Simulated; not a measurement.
Input file:

```yaml
crystal:
  periodic: [false, false, false]
  atoms:
    - {symbol: F, position_ang: [0.000000, 0.000000, 0.000000]}
    - {symbol: Ga, position_ang: [0.000000, 0.000000, 1.763700]}
basis:
  gaussian: {orbitals: cc-pVDZ, point_charges: [{charge: -0.50, position_ang: [3.420, -0.984, -0.869]}]}
magnetization: {spin_polarized: false, initial_magnetization: 2}
correlation: {method: fic_mrcisd_q, electrons: outside_noble_gas, active_space: {window: {electrons: 2, orbitals: 6}, states: [{multiplicity: 3, weights: [1, 1]}], root: 1}}
accuracy: high
```

```sh
$ dft run in.yaml --threads 1 --pin off --events-out ev --progress --plain --max-ram 2393MiB
```

Log:

```
764 factors; integrals over basis functions are off by at most 4.4e-9 eV
mean field evaluation 1: about -55035.7160 eV, gradient 2.6e1 eV
mean field evaluation 2: about -55035.7433 eV, gradient 2.6e1 eV
mean field evaluation 4: about -55037.7159 eV, gradient 2.2e0 eV
mean field evaluation 8: about -55037.7789 eV, gradient 2.4e-1 eV
mean field evaluation 16: about -55037.7792 eV, gradient 1.6e-8 eV
mean field evaluation 32: about -55037.7396 eV, gradient 4.2e-1 eV
mean field evaluation 64: about -55037.6818 eV, gradient 7.5e-1 eV
mean field -55037.77920029 eV, -2022.6010796639 hartree, gradient 4.5e-8 eV, S^2 2.000000; 7 other end points of the search recorded, 0 dependent functions left out
reference -55037.77920029 eV, -2022.6010796639 hartree; 21, 19 occupied and 20, 22 virtual orbitals, 764 factors
state -55037.81611808 eV, -2022.6024363677 hartree
state -55037.70572462 eV, -2022.5983794829 hartree
contracted CI cycle   1: correlation 0.00000000 eV, 0.0000000000 hartree, residual 2.97e1 eV
contracted CI cycle   2: correlation -5.55587851 eV, -0.2041747694 hartree, residual 3.79e0 eV
contracted CI cycle   3: correlation -5.71618177 eV, -0.2100658056 hartree, residual 1.30e0 eV
...
contracted CI cycle   6: correlation -5.74984901 eV, -0.2113030538 hartree, residual 4.52e-2 eV
contracted CI cycle   7: correlation -5.74988033 eV, -0.2113042046 hartree, residual 1.62e-2 eV
contracted CI cycle   8: correlation -5.74988422 eV, -0.2113043478 hartree, residual 4.80e-3 eV
contracted CI cycle   9: correlation -5.74988466 eV, -0.2113043639 hartree, residual 2.03e-3 eV
contracted CI cycle  10: correlation -5.74988471 eV, -0.2113043658 hartree, residual 5.33e-4 eV
contracted CI cycle  11: correlation -5.74988472 eV, -0.2113043660 hartree, residual 1.83e-4 eV
contracted CI cycle  12: correlation -5.74988472 eV, -0.2113043660 hartree, residual 5.62e-5 eV
contracted CI cycle  13: correlation -5.74988472 eV, -0.2113043660 hartree, residual 2.61e-5 eV
contracted CI cycle  14: correlation -5.74988472 eV, -0.2113043660 hartree, residual 1.00e-5 eV
contracted CI cycle  15: correlation -5.74988472 eV, -0.2113043660 hartree, residual 4.07e-6 eV
state -55037.70572462 eV, -2022.5983794829 hartree; corrected -55043.78443106 eV, -2022.8217678244 hartree
Total energy: -55043.78443106 eV, -2022.8217678244 hartree
```

Natural occupations, averaged over the states: 0.9964 0.4999 0.4996 0.0018 0.0018 0.0006.

Ran on 1 thread of Intel Xeon, shared host: 38 s wall, 0.14 GiB peak host memory.
